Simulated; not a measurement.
**Energy profile**

The step: CH₃NOS ([NH2][C]([O])[SH]) + HF → CH₃NOS ([NH2][C]([OH])[S]) + HF; bonds formed: H1–F7, O5–H6; bonds broken: H1–S2, H6–F7 (atoms numbered as in the saddle structure below).

H1  (-1.846, -0.198, 0.508)
S2  (-1.208, 1.068, -0.026)
C3  (0.266, 0.182, -0.119)
N4  (1.364, 0.788, -0.567)
O5  (0.362, -1.035, 0.222)
H6  (-0.672, -1.389, 0.579)
F7  (-1.829, -1.434, 0.874)
H8  (1.340, 1.750, -0.849)
H9  (2.222, 0.266, -0.620)
(Å)

Electronic energies by CCSD(T) at an estimated basis limit (MP2 extrapolated from triple and quadruple zeta, plus CCSD(T) − MP2 in triple zeta), on PBE0-D4/def2-TZVP structures; CH$_{4}$FNOS, closed shell; no counterpoise correction. Basis: def2-TZVPP and def2-QZVPP; cores frozen in the correlated methods. Extrapolation: Hartree–Fock as exp(−7.88 √X), correlation as X^−2.97.

Give the profile in kcal/mol, counted from the separated reactants. (An estimate is asked for; the value comes from the calculation.)

The calculation gives:
```csv
point,kcal/mol
"separated: CH$_{3}$NOS (linked as [NH2][C]([O])[SH]; H1, S2, C3, N4, O5, H8, H9; singlet) + HF (H6, F7; singlet)",0.00
start structure,-11.36
saddle,-0.10
end structure,-10.72
"separated: HF (H1, F7; singlet) + CH$_{3}$NOS (linked as [NH2][C]([OH])[S]; S2, C3, N4, O5, H6, H8, H9; singlet)",0.68
```

The T1 diagnostic stays at or below 0.016.

For scale, one of the runs: CCSD(T)/def2-TZVPP, 222 basis functions, launched by `dft run in.yaml --threads 4 --pin off --events-out ev --progress --plain --max-ram 9574MiB`. Hardware: 4 CPU threads of an Arm Neoverse V1, shared host. Wall time 2.4 min; peak host memory 3.7 GiB.
